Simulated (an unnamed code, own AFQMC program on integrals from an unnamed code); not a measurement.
## The In4–Cl5 bond of C2H5Cl2InO, singlet, worked out

```yaml
atoms:
  - { symbol: C, position_ang: [0.0339, -1.3564, 0.5205] }
  - { symbol: C, position_ang: [1.0340, -0.2232, 0.4121] }
  - { symbol: O, position_ang: [0.4450, 1.0476, 0.5396] }
  - { symbol: In, position_ang: [-0.8896, 1.7362, -0.7552] }
  - { symbol: Cl, position_ang: [-1.3044, 0.6675, -2.7914] }
  - { symbol: Cl, position_ang: [-2.0201, 3.7022, -0.2556] }
  - { symbol: H, position_ang: [0.5352, -2.3365, 0.4895] }
  - { symbol: H, position_ang: [-0.6828, -1.3305, -0.3196] }
  - { symbol: H, position_ang: [-0.5293, -1.2869, 1.4638] }
  - { symbol: H, position_ang: [1.7740, -0.3020, 1.2295] }
  - { symbol: H, position_ang: [1.6042, -0.3180, -0.5331] }
```

The molecule and both fragments are relaxed with PBE0/def2-SVP; the fragments keep their bonds.

Basis def2-SVP with its core potentials. Noble-gas cores (and the filled d shells of Ga–Kr and In–Xe) are frozen. Integrals, coupled cluster, full CI and functionals: unnamed code; the random walks run on the same integrals in our own AFQMC program. ph-AFQMC/CISD is guided by a CISD state made of CCSD amplitudes; releasing the constraint for a short imaginary time cuts its bias at the price of noise, slowly where states lie close. Error bars are statistical, one sigma. No spin–orbit coupling.

Total energies in eV. CBS is CCSD(T) at the limit of def2-TZVPP/QZVPP (MP2 extrapolated, CCSD(T) minus MP2 added); the highest rung of each member is named.

Cautions: inner d shell frozen; no spin-orbit coupling; C₂H₅Cl₂InO (singlet): the ph-AFQMC/HF walk drifts between its halves (2.0 errors), the released value is read at 0.90 1/Eh with a noise of 14 meV, more than in the cases checked (meV from the phaseless value at times in 1/Eh: -7 ± 13 at 0.21, -29 ± 13 at 0.42, -19 ± 19 at 0.63, -7 ± 14 at 0.90); C₂H₅ClInO (doublet): the released value is read at 0.90 1/Eh with a noise of 19 meV, more than in the cases checked (meV from the phaseless value at times in 1/Eh: 18 ± 17 at 0.21, 34 ± 17 at 0.42, 19 ± 16 at 0.63, 5 ± 19 at 0.90).

```json
{"member": "C₂H₅ClInO, doublet", "count": "+1", "CCSD(T)/def2-SVP": "-21842.8847", "highest rung in def2-SVP": "-21842.9771 ± 0.0187", "which": "released AFQMC", "CCSD(T)/CBS": "-21861.2789"}
{"member": "Cl (doublet)", "count": "+1", "CCSD(T)/def2-SVP": "-12502.1624", "highest rung in def2-SVP": "-12502.1710", "which": "FCI", "CCSD(T)/CBS": "-12509.3370"}
{"member": "C₂H₅Cl₂InO, singlet", "count": "-1", "CCSD(T)/def2-SVP": "-34348.6382", "highest rung in def2-SVP": "-34348.7291 ± 0.0140", "which": "released AFQMC", "CCSD(T)/CBS": "-34374.5872"}
```

Q: Work out the best estimate of the bond energy: the CCSD(T)/CBS difference plus the step from CCSD(T) to the highest rung.

A: Sums with the counts: CCSD(T)/CBS 3.9713 eV, highest rung 3.5810 eV, CCSD(T)/def2-SVP 3.5911 eV. The step is 3.5810 − 3.5911 = -0.0101 eV, so the best estimate is 3.9713 + (-0.0101) = 3.9612 eV = 91.3 kcal/mol, with sampling noise 0.023 eV. The step is under twice that noise, so its sign is open. The basis set is worth 0.380 eV of it. Zero-point, core-correlation and spin–orbit terms aren't in it. Past Ne the Hartree–Fock part of each CBS total tends to overshoot, since the cores don't follow the formula; that largely cancels in the difference.

Best estimates are given only where the step beyond CCSD(T) is under 0.3 eV and no member's determinant is very poor (T1 over 0.05, or 0.07 for open shells, ⟨S²⟩ too high by 0.3, two states mixed), so the hardest cases are missing from such tables.

Each member of a difference takes its own highest rung, so a best estimate needn't equal the limit plus the step of one row. Released energies are given only where the last usable release times agree within the noise; a slower fall can still hide under it. The exponents were fitted on light atoms, and def2 sets of heavy atoms don't grow evenly, so the limit is rough here.

Time and hardware: timed runs behind this (inputs of 10 to 11 atoms), on AMD EPYC 7R13 (Zen 3). Among them: CCSD(T)/def2-SVP in the unnamed code (2 runs), 2.4 to 7 s each on one NVIDIA H100 GPU, with one thread; PBE/def2-SVP in the unnamed code (2 runs), 4.8 to 6.5 s each on one thread; PBE0/def2-SVP in the unnamed code (2 runs), 7 to 9.5 s each on one thread. The hosts and some GPUs were shared, and the unnamed code was a development build.
